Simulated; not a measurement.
Results of r²SCAN (PAW) for rock-salt AgBr.

Total energies, extrapolated to zero smearing (they compare only within this program, potentials and cutoff; free atoms with spin allowed, lowest state found):

```json
[
 {"system": "rock-salt AgBr, relaxed", "energy (eV/atom)": "-5198.8582"},
 {"system": "free Ag atom", "energy (eV/atom)": "-7601.0758"},
 {"system": "free Br atom", "energy (eV/atom)": "-2791.5286"}
]
```

Question: Work out the cohesive energy per atom.

Answer: E_coh = [1 × (-7601.0758) + 1 × (-2791.5286)]/2 − (-5198.8582) = 2.56 eV/atom. The reference value is 2.59 ± 0.03 eV/atom (worked out here from tabulated enthalpies at 298 K, copied from a table, unchecked, brought to a static lattice with a Debye model, atoms in their spin–orbit ground levels; inputs from the CRC Handbook), not set against a level without spin–orbit coupling.

Spin–orbit coupling is left out; its size isn't shown.

The PAW data were made under PBE.

The program is an electronic-structure code.
